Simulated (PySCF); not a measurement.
Bonds broken one at a time in the series CF3-X. Isolated molecules, 0 K electronic values unless said otherwise. One relaxed conformer stands for each flexible species; it need not be the lowest. Strings in code marks are SMILES.

The four lowest singlet excitations (Tamm–Dancoff). Calculation: B3LYP-D3(BJ)/def2-TZVP (PySCF 2.14.0). B3LYP has the VWN-RPA correlation part, as in Gaussian. Excitations are Tamm–Dancoff values on a coarser integration grid. The basis has no diffuse functions, so Rydberg states are missing or too high.

| state | energy (eV) | wavelength (nm) | oscillator strength |
|---|---|---|---|
| S1 | 7.88 | 157 | 0.000 |
| S2 | 7.88 | 157 | 0.000 |
| S3 | 10.37 | 120 | 0.000 |
| S4 | 10.54 | 118 | 0.100 |

**Question.** Which member gives these states?
A. `FC(F)F`
B. `FC(F)(F)Cl`
C. `FC(F)(F)Br`
D. `FC(F)(F)[SiH3]`

**Answer.** B, `FC(F)(F)Cl`
